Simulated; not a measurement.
Reaction: C2H4N (SMILES C1C[N]1, doublet) → C2H4N (SMILES C1N[CH]1, doublet)
Each species at its own B3LYP-D3(BJ)/def2-TZVP minimum.

Total energies in hartree. Open shells are spin-unrestricted; no spin-orbit coupling. Correlated methods leave the cores frozen. No relativity.

```csv
species,HF/cc-pVTZ,CCSD(T)/cc-pVTZ,HF/cc-pVQZ,CCSD(T)/cc-pVQZ,CCSD(T)/cc-pVDZ,CCSDT(Q)/cc-pVDZ
"1: C2H4N (SMILES C1C[N]1, doublet)",-132.47643,-133.03064,-132.48541,-133.06922,-132.89672,-132.89849
"2: C2H4N (SMILES [CH]1CN1, doublet)",-132.44916,-133.01189,-132.45850,-133.05161,-132.87527,-132.87709
```

Q: Work out the isomerisation energy (enthalpy at 298 K, B3LYP-D3(BJ) rigid-rotor harmonic-oscillator terms) in kcal/mol: take Hartree-Fock from cc-pVQZ, extrapolate the CCSD(T) correlation energy as X^-3 (X = 3, 4), and add CCSDT(Q) - CCSD(T) in cc-pVDZ. The further terms named in the bracket sum to +0.00068 hartree. 1 hartree = 627.51 kcal/mol.

A: 
Species 1: correlation (64·(-0.58381) - 27·(-0.55421))/37 = -0.60541; step -0.00177; E1 = -132.48541 + (-0.60541) + (-0.00177) = -133.09259
Species 2: correlation (64·(-0.59311) - 27·(-0.56273))/37 = -0.61528; step -0.00182; E2 = -132.45850 + (-0.61528) + (-0.00182) = -133.07560
-1·E1 +1·E2 +0.00068 = 0.01767 hartree = 11.1 kcal/mol.
